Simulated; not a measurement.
The input, for the program:

```yaml
crystal:
  periodic: [false, false, false]
  atoms:
    - {symbol: C, position_ang: [0.000000, 0.000000, 0.000000]}
    - {symbol: P, position_ang: [0.000000, 0.000000, 2.796000]}
basis:
  gaussian: {orbitals: 6-31G}
magnetization: {spin_polarized: true, initial_magnetization: 1}
correlation: {method: ccsdtq, electrons: outside_noble_gas}
```

```sh
$ dft run in.yaml --threads 1 --pin off --events-out ev --progress --plain --max-ram 2393MiB
```

The program prints:

```
447 factors; integrals over basis functions are off by at most 4.0e-8 eV
mean field evaluation 1: about -10282.3669 eV, gradient 2.5e1 eV
mean field evaluation 2: about -10282.3878 eV, gradient 2.5e1 eV
mean field evaluation 4: about -10289.2016 eV, gradient 9.9e0 eV
mean field evaluation 8: about -10291.7021 eV, gradient 1.5e0 eV
mean field evaluation 16: about -10295.8129 eV, gradient 5.0e-1 eV
mean field evaluation 32: about -10295.7811 eV, gradient 1.6e-1 eV
mean field evaluation 64: about -10291.6439 eV, gradient 6.1e-1 eV
mean field evaluation 96: about -10293.8503 eV, gradient 5.6e-1 eV
mean field evaluation 128: about -10294.0201 eV, gradient 1.4e-1 eV
mean field evaluation 160: about -10295.8150 eV, gradient 3.6e-2 eV
...
cycle  52  -1.91248157 eV  change   -1.3e-5 eV  update   2.1e-6
cycle  53  -1.91248374 eV  change   -2.2e-6 eV  update   1.1e-6
cycle  54  -1.91248689 eV  change   -3.2e-6 eV  update   1.2e-6
cycle  55  -1.91248798 eV  change   -1.1e-6 eV  update   1.8e-6
cycle  56  -1.91249078 eV  change   -2.8e-6 eV  update   6.0e-7
cycle  57  -1.91248982 eV  change    9.6e-7 eV  update   4.1e-7
cycle  58  -1.91249012 eV  change   -3.0e-7 eV  update   4.0e-7
cycle  59  -1.91249022 eV  change   -1.0e-7 eV  update   3.7e-7
cycle  60  -1.91248940 eV  change    8.2e-7 eV  update   3.1e-7
cycle  61  -1.91248907 eV  change    3.3e-7 eV  update   3.1e-7
Total energy: -10297.72769287 eV, -378.4345126625 hartree
```

For the same geometry and basis full CI lies 10.7 meV lower. The determinant has ⟨S²⟩ = 2.59, so this isn't a pure spin state. By full CI's occupations no single determinant describes the state well.

Ran on 1 thread of AMD EPYC 9B14, shared host: 89 s wall, 0.31 GiB peak host memory.
